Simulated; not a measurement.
Input file for the program: U-CCSD(T)/6-31G on NH3 (SMILES N), a point of a bond scan (R = 1.368 Å).

Input:
```yaml
crystal:
  periodic: [false, false, false]
  atoms:
    - {symbol: N, position_ang: [0.00036149, -0.00090697, 0.11164536]}
    - {symbol: H, position_ang: [-0.79064586, -0.99514395, -0.39631289]}
    - {symbol: H, position_ang: [-0.34890627, 0.87822083, -0.25226163]}
    - {symbol: H, position_ang: [0.93194570, -0.13449320, -0.26463585]}
basis:
  gaussian:
    orbitals: 6-31G
correlation: {method: ccsd_t, electrons: outside_noble_gas}
scf: {omitted_lower_state_checks: [cluster_reference]}
magnetization: {spin_polarized: true, initial_magnetization: 0}
```

Program output:

```
WARN dft: RAYON_NUM_THREADS=2 ignored (pool sized by the plan → 2); use --threads N
Functional definition: HF
these checks for a lower state are left out or cut short: cluster_reference
integrals: 0.00 GiB planned
228 factors; integrals over basis functions are off by at most 2.8e-4 eV
mean field: 0.04 GiB planned
mean field evaluation 1: about -1525.1101 eV, gradient 1.7e1 eV
mean field evaluation 2: about -1525.1078 eV, gradient 1.7e1 eV
mean field evaluation 4: about -1526.5832 eV, gradient 1.0e0 eV
mean field evaluation 8: about -1526.5953 eV, gradient 1.1e-3 eV
mean field evaluation 16: about -1526.1510 eV, gradient 2.8e0 eV
mean field -1526.59534006 eV, -56.1013439835 hartree, gradient 5.5e-6 eV, S^2 0.000000; 2 other end points of the search recorded, 0 dependent functions left out
1 core orbitals not correlated
reference -1526.59534006 eV, -56.1013439835 hartree; 4, 4 occupied and 10, 10 virtual orbitals, 228 factors
second order -3.43325803 eV of doubles, -0.00000000 eV of singles
coupled cluster: 0.04 GiB planned
cycle   1  -3.65250825 eV  change   -2.2e-1 eV  update   5.0e-2
cycle   2  -3.84027057 eV  change   -1.9e-1 eV  update   2.1e-2
cycle   3  -3.86823565 eV  change   -2.8e-2 eV  update   5.7e-3
cycle   4  -3.86960623 eV  change   -1.4e-3 eV  update   1.9e-3
cycle   5  -3.86942401 eV  change    1.8e-4 eV  update   8.2e-4
cycle   6  -3.86950198 eV  change   -7.8e-5 eV  update   2.9e-4
cycle   7  -3.86950034 eV  change    1.6e-6 eV  update   7.8e-5
cycle   8  -3.86948747 eV  change    1.3e-5 eV  update   1.9e-5
cycle   9  -3.86948712 eV  change    3.4e-7 eV  update   4.6e-6
perturbative correction -0.06078909 eV, -0.0022339579 hartree
Total energy: -1530.52561627 eV, -56.2457789704 hartree
Checks for a lower state left out: cluster_reference
```

Self-consistency was reached.

Cost: very roughly 0.23 core-seconds.
